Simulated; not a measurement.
Two isomers of C4H6O2: A = `CC(=O)CC=O`, B = `C=C(C)C(=O)O`.

Program: an electronic-structure code. Geometries: PBE0-D4/def2-TZVP. ΔE: electronic, gas phase. CCSD(T)/CBS adds triple-zeta CCSD(T) − MP2 to the extrapolated MP2 energy (def2 sets, frozen cores). DFT in def2-TZVPP. One conformer a species, not always the lowest.

Which isomer does CCSD(T)/CBS put lower? Give the gap. (Best estimate.)

The program gave: B, by 52.3 kJ/mol.

Give E(B) − E(A) in kJ/mol with CCSD/def2-TZVPP, PBE0-D4, MP2/def2-TZVPP, CCSD(T)/def2-SVP, B2PLYP, LDA (SPW92), HF/def2-TZVPP. (Best estimate.)

The program gave: CCSD/def2-TZVPP -47.2, PBE0-D4 -51.3, MP2/def2-TZVPP -53.5, CCSD(T)/def2-SVP -46.5, B2PLYP -48.1, LDA (SPW92) -66.7, HF/def2-TZVPP -39.6. None reverses the order clearly.

Does the order hold for the free energy at 298.15 K (harmonic terms from PBE0-D4)? (Best estimate.)

The program gave: Yes: G(B) − G(A) = -41.9 kJ/mol, for one conformer each. Modes under 60 cm⁻¹, often nearly free rotors, make the harmonic entropy too high.

Largest T1 diagnostic: 0.015.

From BLYP to BHLYP (50 % exact exchange), in def2-TZVPP and without D4, E(B) − E(A) moves by −7.0 kJ/mol. At CCSD(T), def2-SVP lies +5.8 kJ/mol from the extrapolated value and def2-TZVPP +2.6 kJ/mol.

Wall-clock times of runs on species here (12 atoms): PBE0-D4/def2-TZVPP single point (2 runs), 1.9 s each; CCSD(T)/def2-SVP single point (2 runs), 3 to 3.5 s each; CCSD(T)/def2-TZVPP single point (2 runs), 64 to 67 s each; PBE0-D4/def2-TZVP vibrational analysis (2 runs), 1.8 to 1.9 min each. They ran on 4 threads of Intel Xeon 6975P-C. The hosts were shared, and the program was a development build.
